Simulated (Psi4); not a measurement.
# SVWN5/cc-pVDZ run of C2H6O (ethanol), part 2 of 2

Psi4 1.11. Earlier steps stand in the parts before.

## (3) The doublet cation

input.inp

```
memory 1600 mb

molecule geom {
  1 2
  C
  C 1 1.513256
  O 2 1.412938 1 112.86893
  H 1 1.093206 2 110.80383 3 177.17541
  H 1 1.092007 4 108.51623 2 121.63516
  H 1 1.094614 5 108.17471 4 -116.39686
  H 2 1.092555 3 105.48159 1 120.45205
  H 2 1.099271 7 107.03765 3 -118.02958
  H 3 0.960633 2 108.22183 7 179.28791
  symmetry c1
  no_reorient
  no_com
}

set {
  basis                cc-pVDZ
  reference            uks
  puream               true
  e_convergence        1e-09
  d_convergence        1e-08
  scf_type             pk
  dft_radial_points    99
  dft_spherical_points 590
  maxiter              200
}

E, wfn = energy("scf", dft_functional={"name": "SVWN5", "x_functionals": {"LDA_X": {}}, "c_functionals": {"LDA_C_VWN": {}}}, return_wfn=True)
```

The run is started by

```console
$ psi4 -i input.inp -o input.out -n 1
```

input.out:

```text
Psi4 1.11 release

   => Loading Basis Set <=

    Name: CC-PVDZ
    Role: ORBITAL
    Keyword: BASIS

         ---------------------------------------------------------
                                   SCF
                              UKS Reference
                        1 Threads,   1525 MiB Core
         ---------------------------------------------------------

  ==> Geometry <==

    Molecular point group: c1
    Full point group: C1

    Geometry (in Angstrom), charge = 1, multiplicity = 2:

       Center              X                  Y                   Z               Mass
    ------------   -----------------  -----------------  -----------------  -----------------
         C           -0.016024891863     0.467599970367    -1.206333626580    12.000000000000
         C           -0.016024891863     0.467599970367     0.306922373420    12.000000000000
         O           -0.016024891863    -0.834275849297     0.856024496907    15.994914619570
         H           -0.066384050710     1.488289492149    -1.594607001512     1.007825032230
         H           -0.871084160580    -0.092296830897    -1.590870369903     1.007825032230
         H            0.896936405227     0.009506699050    -1.599820645152     1.007825032230
         H           -0.923692371069     0.943694049206     0.685274858957     1.007825032230
         H            0.835405556224     1.050660177891     0.685741219192     1.007825032230
         H            0.764756567841    -1.294555919624     0.537687678850     1.007825032230

  Running in c1 symmetry.

  Rotational constants: A =      1.15672  B =      0.30983  C =      0.27351 [cm^-1]
  Rotational constants: A =  34677.58434  B =   9288.41698  C =   8199.66879 [MHz]
  Nuclear repulsion =   81.967654430187366

  Charge       = 1
  Multiplicity = 2
  Electrons    = 25
  Nalpha       = 13
  Nbeta        = 12

  ==> Algorithm <==

  SCF Algorithm Type is PK.
  DIIS enabled.
  MOM disabled.
  Fractional occupation disabled.
  Guess Type is SAD.
  Energy threshold   = 1.00e-09
  Density threshold  = 1.00e-08
  Integral threshold = 1.00e-12

  ==> Primary Basis <==

  Basis Set: CC-PVDZ
    Blend: CC-PVDZ
    Number of shells: 36
    Number of basis functions: 72
    Number of Cartesian functions: 75
    Spherical Harmonics?: true
    Max angular momentum: 2

  ==> DFT Potential <==

   => LibXC <=

    Version 7.1.2

   => Composite Functional: SVWN5 <=

    Slater exchange
    Vosko, Wilk & Nusair (VWN5)

    Deriv               =              1
    GGA                 =          FALSE
    Meta                =          FALSE

    Exchange Hybrid     =          FALSE
    MP2 Hybrid          =          FALSE

   => Exchange Functionals <=

    1.0000         XC_LDA_X

   => Correlation Functionals <=

    1.0000     XC_LDA_C_VWN

   => LibXC Density Thresholds  <==

    XC_LDA_C_VWN:  1.00E-15
    XC_LDA_X:  1.00E-15

   => Molecular Quadrature <=

    Radial Scheme          =       TREUTLER
    Pruning Scheme         =           NONE
    Nuclear Scheme         =       TREUTLER

    Blocking Scheme        =         OCTREE
    BS radius alpha        =              1
    Pruning alpha          =              1
    Radial Points          =             99
    Spherical Points       =            590
    Total Points           =         497108
    Total Blocks           =           3539
    Max Points             =            256
    Max Functions          =             72
    Weights Tolerance      =       1.00E-15

  ==> Integral Setup <==

  Using in-core PK algorithm.
   Calculation information:
      Number of atoms:                   9
      Number of AO shells:              36
      Number of primitives:             96
      Number of atomic orbitals:        75
      Number of basis functions:        72

      Integral cutoff                 1.00e-12
      Number of threads:                 1

  Performing in-core PK
  Using 6909012 doubles for integral storage.
  We computed 221972 shell quartets total.
  Whereas there are 222111 unique shell quartets.

  ==> DiskJK: Disk-Based J/K Matrices <==

    J tasked:                  Yes
    K tasked:                   No
    wK tasked:                  No
    Memory [MiB]:              896
    Schwarz Cutoff:          1E-12

  Cached 100.0% of DFT collocation blocks in 0.242 [GiB].

  Minimum eigenvalue in the overlap matrix is 6.3051457758E-03.
  Reciprocal condition number of the overlap matrix is 1.1418258847E-03.
    Using symmetric orthogonalization.

  ==> Pre-Iterations <==

  SCF Guess: Superposition of Atomic Densities via on-the-fly atomic UHF (no occupation information).

   -------------------------
    Irrep   Nso     Nmo
   -------------------------
     A         72      72
   -------------------------
    Total      72      72
   -------------------------

  ==> Iterations <==

                        Total Energy        Delta E     RMS |[F,P]|

   @UKS iter SAD:  -153.32019340740158   -1.53320e+02   0.00000e+00
   @UKS iter   1:  -153.05484285413723    2.65351e-01   1.02590e-02 ADIIS/DIIS
   @UKS iter   2:  -152.36088088321790    6.93962e-01   1.76993e-02 ADIIS/DIIS
   @UKS iter   3:  -153.28523378865575   -9.24353e-01   5.62010e-03 ADIIS/DIIS
   @UKS iter   4:  -153.29441843444479   -9.18465e-03   4.71721e-03 ADIIS/DIIS
   @UKS iter   5:  -153.34995912218108   -5.55407e-02   1.24446e-03 ADIIS/DIIS
   @UKS iter   6:  -153.35474731446803   -4.78819e-03   2.81689e-04 ADIIS/DIIS
   @UKS iter   7:  -153.35492357800996   -1.76264e-04   1.59292e-04 ADIIS/DIIS
   @UKS iter   8:  -153.35499590621396   -7.23282e-05   1.83181e-05 DIIS
   @UKS iter   9:  -153.35499707804132   -1.17183e-06   4.23035e-06 DIIS
   @UKS iter  10:  -153.35499713809469   -6.00534e-08   1.00262e-06 DIIS
   @UKS iter  11:  -153.35499714147798   -3.38329e-09   1.99673e-07 DIIS
   @UKS iter  12:  -153.35499714160864   -1.30655e-10   5.26111e-08 DIIS
   @UKS iter  13:  -153.35499714161801   -9.37916e-12   2.09587e-08 DIIS
   @UKS iter  14:  -153.35499714161926   -1.25056e-12   1.05418e-08 DIIS
   @UKS iter  15:  -153.35499714161966   -3.97904e-13   1.76869e-09 DIIS
  Energy and wave function converged.

  ==> Post-Iterations <==

   Electrons on quadrature grid:
      Nalpha   =   12.9999996169 ; deviation = -3.831e-07
      Nbeta    =   11.9999996423 ; deviation = -3.577e-07
      Ntotal   =   24.9999992592 ; deviation = -7.408e-07

   @Spin Contamination Metric:   1.255186452E-03
   @S^2 Expected:                7.500000000E-01
   @S^2 Observed:                7.512551865E-01
   @S   Expected:                5.000000000E-01
   @S   Observed:                5.000000000E-01

    Orbital Energies [Eh]
    ---------------------

    Alpha Occupied:

       1A    -18.983587     2A    -10.112958     3A    -10.026681
       4A     -1.277478     5A     -0.954855     6A     -0.845524
       7A     -0.759475     8A     -0.692935     9A     -0.681068
      10A     -0.613911    11A     -0.579970    12A     -0.566482
      13A     -0.551868

    Alpha Virtual:

      14A     -0.214436    15A     -0.159391    16A     -0.137572
      17A     -0.127261    18A     -0.099568    19A     -0.082467
      20A     -0.077035    21A     -0.054519    22A      0.138688
      23A      0.151435    24A      0.175733    25A      0.185415
      26A      0.241219    27A      0.274271    28A      0.311300
      29A      0.351920    30A      0.368106    31A      0.384662
      32A      0.391599    33A      0.436397    34A      0.543140
      35A      0.559746    36A      0.647800    37A      0.666825
      38A      0.692650    39A      0.801357    40A      0.898308
      41A      0.908119    42A      0.988021    43A      1.067102
      44A      1.133488    45A      1.154490    46A      1.247232
      47A      1.276502    48A      1.298298    49A      1.310431
      50A      1.336167    51A      1.355880    52A      1.392362
      53A      1.427250    54A      1.457910    55A      1.530781
      56A      1.633108    57A      1.652855    58A      1.709280
      59A      1.752569    60A      1.844831    61A      1.885495
      62A      1.915452    63A      2.093074    64A      2.121569
      65A      2.170271    66A      2.205593    67A      2.232791
      68A      2.502812    69A      2.587931    70A      2.633522
      71A      2.821466    72A      3.269318

    Beta Occupied:

       1A    -18.967989     2A    -10.110749     3A    -10.024081
       4A     -1.251745     5A     -0.942887     6A     -0.835429
       7A     -0.741209     8A     -0.682307     9A     -0.658186
      10A     -0.596349    11A     -0.573826    12A     -0.547245

    Beta Virtual:

      13A     -0.523430    14A     -0.207965    15A     -0.151457
      16A     -0.132906    17A     -0.119274    18A     -0.094329
      19A     -0.078723    20A     -0.073139    21A     -0.047404
      22A      0.145852    23A      0.158362    24A      0.180016
      25A      0.191289    26A      0.249408    27A      0.282398
      28A      0.318594    29A      0.364951    30A      0.371991
      31A      0.388849    32A      0.396525    33A      0.441841
      34A      0.551514    35A      0.575910    36A      0.655336
      37A      0.677090    38A      0.714571    39A      0.808263
      40A      0.906441    41A      0.917614    42A      0.997245
      43A      1.074607    44A      1.137332    45A      1.162293
      46A      1.256742    47A      1.285460    48A      1.307234
      49A      1.323447    50A      1.344634    51A      1.362700
      52A      1.398407    53A      1.437309    54A      1.467467
      55A      1.541061    56A      1.638201    57A      1.666535
      58A      1.718023    59A      1.762406    60A      1.855404
      61A      1.895799    62A      1.923282    63A      2.106044
      64A      2.127023    65A      2.179539    66A      2.212810
      67A      2.241076    68A      2.537573    69A      2.620972
      70A      2.663828    71A      2.838411    72A      3.286180

    Final Occupation by Irrep:
              A
    DOCC [    12 ]
    SOCC [     1 ]
    NA   [    13 ]
    NB   [    12 ]

  @UKS Final Energy:  -153.35499714161966

   => Energetics <=

    Nuclear Repulsion Energy =             81.9676544301873662
    One-Electron Energy =                -364.4039420056754466
    Two-Electron Energy =                 149.0660700365334890
    DFT Exchange-Correlation Energy =     -19.9847796026650570
    Empirical Dispersion Energy =           0.0000000000000000
    VV10 Nonlocal Energy =                  0.0000000000000000
    Total Energy =                       -153.3549971416196627

  UHF NO Occupations:
  HONO-2 :   11  A 1.9998804
  HONO-1 :   12  A 1.9997505
  HONO-0 :   13  A 1.0000000
  LUNO+0 :   14  A 0.0002495
  LUNO+1 :   15  A 0.0001196
  LUNO+2 :   16  A 0.0001119
  LUNO+3 :   17  A 0.0000555

Computation Completed

Properties will be evaluated at   0.000000,   0.000000,   0.000000 [a0]

Properties computed using the SCF density matrix

 Multipole Moments:

 ------------------------------------------------------------------------------------
     Multipole            Electronic (a.u.)      Nuclear  (a.u.)        Total (a.u.)
 ------------------------------------------------------------------------------------

 L = 1.  Multiply by 2.5417464519 to convert [e a0] to [Debye]
 Dipole X            :         -0.0039031            0.5960954            0.5921923
 Dipole Y            :         -1.7578021            1.9696436            0.2118415
 Dipole Z            :          2.4703950           -2.6926061           -0.2222111
 Magnitude           :                                                    0.6670430

 ------------------------------------------------------------------------------------

	total time  =         36 seconds =       0.60 minutes

    Psi4 run time: 0:00:36.52
```

Wall time 39 s (1 thread of Intel Xeon at 2.50GHz (Skylake/Cascade Lake), shared host); peak memory 0.57 GiB.

## (4) Results

The summary covers parts 1 to 2.

Level: SVWN5/cc-pVDZ.

| quantity | value |
| --- | --- |
| singlet C2H6O: total energy | -153.72737 Eh |
| singlet C2H6O: dipole moment | 1.48 D |
| singlet C2H6O: HOMO energy | -5.79 eV |
| singlet C2H6O: LUMO energy | 0.77 eV |
| singlet C2H6O: HOMO–LUMO gap | 6.56 eV |
| doublet cation: total energy | -153.35500 Eh |
| doublet cation: HOMO energy (highest over α and β) | -14.89 eV |
| doublet cation: LUMO energy (lowest over α and β) | -14.24 eV |
| doublet cation: ⟨S²⟩ | 0.751 |
| vertical ionisation energy (to the doublet cation) | 10.133 eV |

**Reading.** The vertical ionisation energy comes to 10.13 eV (234 kcal/mol). The negative HOMO energy of the first species, 5.79 eV, lies 4.34 eV below that difference.
